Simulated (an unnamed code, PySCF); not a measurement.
Molecule: C₃HO, net charge 0, doublet state. It need not be the lowest isomer of its formula. SMILES: c1([c]c1)=O
Geometry from a B3LYP-D3(BJ)/def2-TZVP (unnamed code) optimisation:
```xyz
5

O      1.4539    -0.2079     0.0546
C      0.2719    -0.1204     0.0064
C     -1.0923    -0.6027    -0.0761
C     -0.9088     0.7114    -0.0072
H     -1.2567     1.7331     0.0248
```
Charge 0, spin multiplicity 2.


Property: enthalpy of formation at 298 K (from the atomisation energy, B3LYP-D3(BJ)/def2-TZVP harmonic zero-point and thermal terms from PySCF, and the atoms' enthalpies of formation in the G2/97 table; no spin-orbit terms, and no core term in the frozen-core levels), in kcal/mol. Correlated levels leave the core frozen unless marked. UHF or UKS for open shells. No spin-orbit coupling. No relativistic terms. The coupled-cluster limit lacks core correlation, which all-electron functionals hold. Basis-set limits of correlation are two-point, X^-3; Hartree-Fock from the larger set. The bracket is a focal-point correction in the basis named.

```csv
level,program,enthalpy of formation at 298 K (kcal/mol)
SVWN5/def2-TZVPD,unnamed code,-37.2
PBE0/6-31G*,unnamed code,70.5
```

### Question
What does RI-MP2/CBS(cc-pVTZ,cc-pVQZ)+[CCSD(T)-MP2]/cc-pVTZ (unnamed code) give?

### Answer
85.8 kcal/mol, so PBE0/6-31G* differs from it by -15.3 kcal/mol.
